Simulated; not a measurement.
in.yaml

```yaml
crystal:
  periodic: [false, false, false]
  atoms:
    - {symbol: W, position_ang: [0.000000, 0.005553, 0.165001]}
    - {symbol: O, position_ang: [0.000000, -0.108057, -1.752846]}
    - {symbol: H, position_ang: [0.000000, 0.702391, -2.271247]}
basis:
  gaussian: {orbitals: def2-SVP}
magnetization: {spin_polarized: true, initial_magnetization: 3}
hamiltonian: {xc: {name: PBE}}
output: {orbitals: {seedname: orbitals}}
```

```sh
$ dft run in.yaml --threads 1 --pin off --events-out ev --progress --plain --max-ram 2393MiB
```

Log:

```
508 factors; their error is unknown
mean field evaluation 1: about -3877.3243 eV, gradient 3.8e1 eV
mean field evaluation 2: about -3758.0885 eV, gradient 1.5e2 eV
mean field evaluation 4: about -3881.9009 eV, gradient 1.4e1 eV
mean field evaluation 8: about -3883.0418 eV, gradient 1.2e-1 eV
mean field evaluation 16: about -3883.0119 eV, gradient 3.6e-4 eV
mean field evaluation 32: about -3882.2769 eV, gradient 4.7e-1 eV
mean field evaluation 64: about -3882.0127 eV, gradient 7.9e-3 eV
mean field evaluation 96: about -3882.1593 eV, gradient 5.7e0 eV
mean field evaluation 128: about -3882.7181 eV, gradient 2.5e0 eV
mean field evaluation 160: about -3882.6304 eV, gradient 1.2e0 eV
mean field -3883.01193424 eV, -142.6980565835 hartree, gradient 3.6e-6 eV, S^2 3.796657; 10 other end points of the search recorded, 0 dependent functions left out
reference -3883.01196770 eV, -142.6980578129 hartree; 13, 10 occupied and 38, 41 virtual orbitals, 508 factors
Total energy: -3883.01196770 eV, -142.6980578129 hartree
```

Ran on 1 thread of Arm Neoverse V2, shared host: 17 s wall, 0.16 GiB peak host memory.
